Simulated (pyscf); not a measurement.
O=Ru(=O)=O [singlet] + H₂S → O=Ru(=O)(=O)=S + H₂, a concerted two-bond exchange (singlet surface; H–S, H–S broken, Ru–S, H–H formed). Structures and frequencies: ωB97X-D3(BJ)/def2-SVP in PySCF. Energies in eV from the separated reactants.

Small-basis levels: PySCF, no dispersion term, spherical d functions. 

Q: In single points B3LYP/6-31G*+LANL2DZ puts the saddle at 2.76 eV and the reaction energy at +0.79 eV. Should these be trusted to within a few kcal/mol? Compare with ωB97M-D3(BJ)/def2-TZVP.

A: ωB97M-D3(BJ)/def2-TZVP gives ΔE‡ = 3.02 eV and ΔE = +1.20 eV. B3LYP/6-31G*+LANL2DZ lies 0.26 eV under it in the barrier and 0.41 eV under it in the reaction energy, so on this step it does not hold to within 0.13 eV. ωB97M-D3(BJ)/def2-TZVP has limits of its own. One saddle was located; it need not be the lowest between these sides. One closed-shell reference is unstable to symmetry breaking; treat the single-reference values with care. In the def2 sets elements past Kr carry core potentials, without spin-orbit coupling.
